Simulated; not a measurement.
Input for the program: SC-NEVPT2 on CASSCF(9,8)/cc-pVDZ on CN, 2S+1 = 2, a point of a bond scan (R = 1.162 Å).

Input:
```yaml
crystal:
  periodic: [false, false, false]
  atoms:
    - {symbol: C, position_ang: [-0.00000000, -0.00000000, -0.62580404]}
    - {symbol: N, position_ang: [0.00000000, 0.00000000, 0.53640346]}
basis:
  gaussian:
    orbitals: cc-pVDZ
    pivot_positions_ang: [[-0.00000000, -0.00000000, -0.62580404], [0.00000000, 0.00000000, 0.53640346]]
magnetization: {spin_polarized: false, initial_magnetization: 1}
correlation: {method: sc_nevpt2, electrons: outside_noble_gas, active_space: {window: {electrons: 9, orbitals: 8}}}
output: {orbitals: {seedname: ./end}}
```

Output:

```
WARN dft: RAYON_NUM_THREADS=1 ignored (pool sized by the plan → 1); use --threads N
Functional definition: HF
integrals: 0.00 GiB planned
300 factors; integrals over basis functions are off by at most 3.4e-4 eV
mean field: 0.05 GiB planned
mean field evaluation 1: about -2507.3197 eV, gradient 2.0e1 eV
mean field evaluation 2: about -2507.3202 eV, gradient 2.0e1 eV
mean field evaluation 4: about -2508.3842 eV, gradient 3.7e0 eV
mean field evaluation 8: about -2508.7516 eV, gradient 1.6e0 eV
mean field evaluation 16: about -2508.8184 eV, gradient 1.5e-6 eV
mean field evaluation 32: about -2508.8133 eV, gradient 3.0e-1 eV
mean field -2508.81837395 eV, -92.1973747043 hartree, gradient 1.5e-6 eV, S^2 0.750000; 6 other end points of the search recorded, 0 dependent functions left out
reference -2508.81837395 eV, -92.1973747043 hartree; 7, 6 occupied and 21, 22 virtual orbitals, 300 factors
configuration interaction: 0.10 GiB planned
configuration interaction: 0.02 GiB planned
state -2512.90583893 eV, -92.3475862720 hartree
state -2512.90583893 eV, -92.3475862720 hartree; corrected -2516.08143307 eV, -92.4642872040 hartree
Total energy: -2516.08143307 eV, -92.4642872040 hartree
```

The calculation finished and met its thresholds.

Cost: roughly 2.3 core-seconds.
